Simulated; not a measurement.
Born–Oppenheimer molecular dynamics of CO + H2 (4 atoms, charge 0, multiplicity 1). It goes on from the last frame of an earlier run, with new velocities.

Method: RKS PBE/def2-SVP.

| Item | Value |
| --- | --- |
| ensemble | NVE (velocity Verlet) |
| time step | 0.5 fs |
| steps asked | 400 |
| starting velocities drawn for | 1000 K |
| seed | 407431 |

First frame:

```xyz
4
Properties=species:S:1:pos:R:3
C -0.186 -0.158 -1.911
O 0.733 -0.204 -1.232
H -1.190 -1.476 1.345
H -1.833 -1.119 1.085
```

What does the run give?

All steps were run.

| Item | Value |
| --- | --- |
| steps done | 400 |
| time covered | 200 fs |
| mean temperature over the second half | 717 K |
| spread of the potential energy over the second half | 8.9 meV per atom |
| mean potential energy of the second half above the start | 18.6 meV per atom |

The conserved energy stayed within 0.6 meV per atom of its start (net change 0.39 meV per atom), so the integration is sound. A run of 0.2 ps of so small a system gives no equilibrium averages.

What happens to the structure?

The same pairs are bonded in the first frame and the last. Pairs count as bonded within 1.25 times the sum of covalent radii (0.12 Å more for H–H). The details hang on the random start.

How do temperature and energy run in time?


```tsv
time (fs)	T (K)	potential energy less start (eV)	conserved less start (meV/atom)
0	1000	0.000	0.00
10	658	0.091	0.52
20	494	0.132	0.28
30	475	0.137	0.28
40	434	0.147	0.21
50	445	0.144	0.18
60	621	0.100	0.46
70	1003	-0.001	-0.04
80	610	0.103	0.52
90	613	0.102	0.36
100	826	0.046	0.28
110	749	0.066	0.32
120	608	0.102	0.23
130	628	0.098	0.49
140	946	0.014	-0.01
150	568	0.114	0.55
160	618	0.100	0.32
170	864	0.036	0.24
180	765	0.062	0.26
190	599	0.104	0.21
200	724	0.073	0.39
```

Run time: 110 s on 1 thread of Arm Neoverse V1, on a shared host, peak memory 0.073 GiB.
